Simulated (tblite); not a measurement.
Start geometry of `[CH2+][CH]CO` [radical] from a force field or distance geometry (Å):
```
atom  x, y, z in Å
C1     1.320    0.795    0.051
C2     0.187    0.143    0.648
C3    -0.610   -0.865   -0.081
O4    -1.780   -0.211   -0.593
H5     1.643    0.530   -0.937
H6     1.851    1.549    0.610
H7    -0.127    0.449    1.645
H8    -0.925   -1.664    0.589
H9    -0.066   -1.308   -0.921
H10   -1.484    0.586   -1.034
```

What comes out of this run: tblite, GFN2-xTB geometry optimisation, gas phase?

```
atom  x, y, z in Å
C1     1.4949    0.5317    0.3549
C2     0.1446    0.4950    0.2657
C3    -0.5762   -0.6152   -0.3586
O4    -1.9279   -0.6129   -0.4035
H5     2.1213   -0.2539   -0.0410
H6     1.9994    1.3581    0.8312
H7    -0.4419    1.3143    0.6695
H8    -0.2490   -1.5957    0.0759
H9    -0.1966   -0.7843   -1.4011
H10   -2.3596    0.1673   -0.0155
```

The energy falls by 81.9 kJ/mol over 70 L-BFGS steps, the largest force on an atom goes from 4.09 to 0.007 eV/Å, and the atoms move by 0.871 Å rms after alignment. Among the bonds, C1–C2 and C3–O4 change most and about equally (-0.083 Å). Bonds longer at the end by more than 0.005 Å: 4 of 9; shorter: 3. Among the angles that change most is C2–C3–O4, from 107.8° to 120.3°. Among the dihedrals that turn most is C1–C2–C3–H8, from 142° to 52°. Rotational constants go from 20355, 4687, 4451 to 36220, 4204, 3849 MHz. The orientation of the end geometry is arbitrary; only internal coordinates are fixed.

Hardware: one thread of an Arm Neoverse V1, no GPU, shared host with 32 logical CPUs at a one-minute load of 30. Cost: 0.24 s.

Its GFN2-xTB frequencies are all real (lowest 118 cm⁻¹). 2 starts were optimised and ended at 0.00 and 0.20 kcal/mol (GFN2-xTB); the lowest of these is shown.

One conformer stands for the species.

All values are computed, not measured.
